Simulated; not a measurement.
A run for the program: R-CCSD(T)/aug-cc-pVDZ on CH5N (SMILES CN) with ghost functions, monomers drawn apart or pushed together.

Input:
```yaml
crystal:
  periodic: [false, false, false]
  atoms:
    - {symbol: C, position_ang: [0.19514320, 0.64616053, 0.15493860]}
    - {symbol: N, position_ang: [-0.56010423, -0.44249955, 0.79306772]}
    - {symbol: H, position_ang: [0.98551637, 0.95849630, 0.83591643]}
    - {symbol: H, position_ang: [-0.46975874, 1.49362859, -0.01173294]}
    - {symbol: H, position_ang: [0.64670163, 0.36390524, -0.80059178]}
    - {symbol: H, position_ang: [0.05626637, -1.22401419, 0.99038360]}
    - {symbol: H, position_ang: [-1.30299013, -0.77823828, 0.19093149]}
basis:
  gaussian:
    orbitals: aug-cc-pVDZ
    ghost_atoms:
      - {symbol: O, position_ang: [1.22091349, -0.12684501, 3.61743061]}
      - {symbol: C, position_ang: [0.20442714, 0.25468058, 4.14888582]}
      - {symbol: O, position_ang: [-0.98016386, 0.36081947, 3.57409108]}
      - {symbol: H, position_ang: [0.15977968, 0.56454522, 5.20382222]}
      - {symbol: H, position_ang: [-0.90551452, 0.05521492, 2.60165588]}
magnetization: {spin_polarized: false}
correlation: {method: ccsd_t, electrons: outside_noble_gas}
scf: {lower_state_search: off}
```

Problem. Predict the final total energy.

Solution. -95.6148 hartree (reference determinant -95.2310, T1 diagnostic 0.009).

Problem. How many basis functions does it have, and what does it roughly cost on one machine?

Solution. 178 functions; roughly 30 core-seconds.
